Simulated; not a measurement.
System: rock-salt SrSe. Method: B3LYP (VWN-RPA form) (PAW).

Run with plane-wave cutoff 460 eV, 8×8×8 k mesh, Fermi–Dirac smearing 0.01 eV, scalar-relativistic PAW data made under PBE.

Cell (relaxed at this level):

SrSe is modelled in the cubic space group Fm-3m (No. 225), the rock salt structure, Pearson symbol cF8. Conventional cell: a = b = c = 6.3485 Å, α = β = γ = 90.00°. Sr on 4a has 6 Se at 3.174 Å (octahedral). Se on 4b sees 6 Sr at 3.174 Å (octahedral). (Neighbours: up to the widest gap in distance over summed covalent radii, below 1.35, at either atom; cation-cation and far metal-metal contacts left out.)
(The calculation used a cell of 2 atoms; values per cell refer to that cell.)

### Question
Predict the bulk modulus B0, band gap, smallest direct gap on the k points sampled and pressure derivative B′ of the bulk modulus.

### Answer

- bulk modulus B0: 40.9 GPa
- band gap: 3.66 eV (on the SCF k mesh)
- smallest direct gap on the k points sampled: 4.16 eV
- pressure derivative B′ of the bulk modulus: 4.3

Spin–orbit coupling is not included.

The computed numbers hold no vibrational or temperature effects.

The program is an electronic-structure code.
